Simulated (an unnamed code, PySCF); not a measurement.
Molecule: hydrogen fluoride with 1 H2O, sum formula H3OF (charge 0, singlet). SMILES: F.O
Geometry from a B3LYP-D3(BJ)/def2-TZVP (unnamed code) optimisation:
```
O
H 1 0.9637
H 1 0.9637 2 106.39
H 1 1.6905 2 113.90 3 -126.31
F 4 0.9446 3 154.89 1 171.74
```


Wanted: enthalpy of formation at 298 K (from the atomisation energy, B3LYP-D3(BJ)/def2-TZVP harmonic zero-point and thermal terms from PySCF, and the atoms' enthalpies of formation in the G2/97 table; no spin-orbit terms, and no core term in the frozen-core levels), in eV. Valence correlation only, unless marked. UHF or UKS for open shells. No spin-orbit coupling. Non-relativistic. The coupled-cluster limit lacks core correlation, which all-electron functionals hold. CBS(X,Y): correlation extrapolated as X^-3; Hartree-Fock from the larger set. The bracket is a focal-point correction in the basis named.

```json
[
 {"level": "HF/STO-3G", "program": "unnamed code", "enthalpy of formation at 298 K (eV)": "1.20"},
 {"level": "BLYP-D3(BJ)/def2-TZVPD", "program": "unnamed code + dftd3", "enthalpy of formation at 298 K (eV)": "-5.58"},
 {"level": "TPSS/def2-TZVPD", "program": "PySCF", "enthalpy of formation at 298 K (eV)": "-5.30"},
 {"level": "TPSS-D3(BJ)/def2-TZVPD", "program": "PySCF + dftd3", "enthalpy of formation at 298 K (eV)": "-5.34"},
 {"level": "r2SCAN-D3(BJ)/def2-TZVPD", "program": "unnamed code + dftd3", "enthalpy of formation at 298 K (eV)": "-5.33"},
 {"level": "B3LYP-D3(BJ)/def2-TZVPD", "program": "unnamed code + dftd3", "enthalpy of formation at 298 K (eV)": "-5.43"},
 {"level": "PBE0/def2-TZVP", "program": "unnamed code", "enthalpy of formation at 298 K (eV)": "-5.04"},
 {"level": "TPSSh-D4/def2-TZVPD", "program": "PySCF + dftd4", "enthalpy of formation at 298 K (eV)": "-5.18"},
 {"level": "CAM-B3LYP-D4/def2-TZVPD", "program": "unnamed code + dftd4", "enthalpy of formation at 298 K (eV)": "-5.52"},
 {"level": "LC-wPBE/def2-TZVPD", "program": "unnamed code", "enthalpy of formation at 298 K (eV)": "-5.25"},
 {"level": "wB97X/def2-TZVPD", "program": "unnamed code", "enthalpy of formation at 298 K (eV)": "-5.28"},
 {"level": "RPA@PBE/cc-pVTZ", "program": "unnamed code", "enthalpy of formation at 298 K (eV)": "-4.35"},
 {"level": "MP2/def2-TZVPP", "program": "unnamed code", "enthalpy of formation at 298 K (eV)": "-5.58"},
 {"level": "MP2/def2-QZVPPD", "program": "unnamed code", "enthalpy of formation at 298 K (eV)": "-5.92"},
 {"level": "RI-MP2/def2-QZVPPD", "program": "unnamed code", "enthalpy of formation at 298 K (eV)": "-5.92"},
 {"level": "SCS-MP2/def2-TZVPPD", "program": "unnamed code", "enthalpy of formation at 298 K (eV)": "-5.52"},
 {"level": "CCSD/CBS(def2-TZVPP,def2-QZVPP)", "program": "unnamed code", "enthalpy of formation at 298 K (eV)": "-5.43"},
 {"level": "CCSD(T)/def2-SVP", "program": "unnamed code", "enthalpy of formation at 298 K (eV)": "-4.33"},
 {"level": "CCSD(T)/def2-SVPD", "program": "unnamed code", "enthalpy of formation at 298 K (eV)": "-5.00"},
 {"level": "RI-MP2/CBS(def2-TZVPPD,def2-QZVPPD)+[CCSD(T)-MP2]/def2-QZVPPD", "program": "unnamed code", "enthalpy of formation at 298 K (eV)": "-5.70"},
 {"level": "CCSD(T)/CBS(def2-TZVPPD,def2-QZVPPD)", "program": "unnamed code", "enthalpy of formation at 298 K (eV)": "-5.69"}
]
```
